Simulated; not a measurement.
Input file for the program: R-r2SCAN/def2-TZVPPD on CH6Si (SMILES C[SiH3]). Files ending in .json are basis or fitting sets from the Basis Set Exchange.

Input:
```yaml
crystal:
  periodic: [false, false, false]
  atoms:
    - {symbol: C, position_ang: [-1.28045160, 0.33081196, 3.90957789]}
    - {symbol: Si, position_ang: [0.47073104, -0.06941330, 4.45226990]}
    - {symbol: H, position_ang: [-1.44304325, 1.40973956, 3.88471249]}
    - {symbol: H, position_ang: [-2.00571133, -0.10427655, 4.59972421]}
    - {symbol: H, position_ang: [-1.48842115, -0.06508484, 2.91448368]}
    - {symbol: H, position_ang: [1.46072269, 0.58616106, 3.56518112]}
    - {symbol: H, position_ang: [0.70768292, -1.53279992, 4.41614132]}
    - {symbol: H, position_ang: [0.70074178, 0.40729085, 5.83829014]}
basis:
  gaussian:
    orbitals: def2-TZVPPD.json
hamiltonian:
  xc: {name: r2SCAN}
scf: {lower_state_search: off}
```

It printed:

```
Functional definition: r2SCAN
[...]
these checks for a lower state are left out or cut short: stability, starts, cluster_reference, orbital_swaps, neighbouring_geometries, increment
integrals: 0.07 GiB planned
833 factors; their error is unknown
mean field: 0.69 GiB planned
mean field evaluation 1: about -9005.1484 eV, gradient 5.4e1 eV
mean field evaluation 2: about -8999.5898 eV, gradient 6.5e1 eV
mean field evaluation 4: about -9011.7129 eV, gradient 1.4e0 eV
mean field evaluation 8: about -9011.6896 eV, gradient 4.6e-1 eV
mean field evaluation 16: about -9011.6898 eV, gradient 1.3e-5 eV
mean field -9011.68980429 eV, -331.1734919649 hartree, gradient 3.9e-6 eV, S^2 0.000000; 0 other end points of the search recorded, 0 dependent functions left out
reference -9011.68981635 eV, -331.1734924079 hartree; 13, 13 occupied and 174, 174 virtual orbitals, 833 factors
Total energy: -9011.68981635 eV, -331.1734924079 hartree
Checks for a lower state left out: stability, starts, cluster_reference, orbital_swaps, neighbouring_geometries, increment
```

Self-consistency was reached.

Cost: very roughly 2.6 core-seconds.
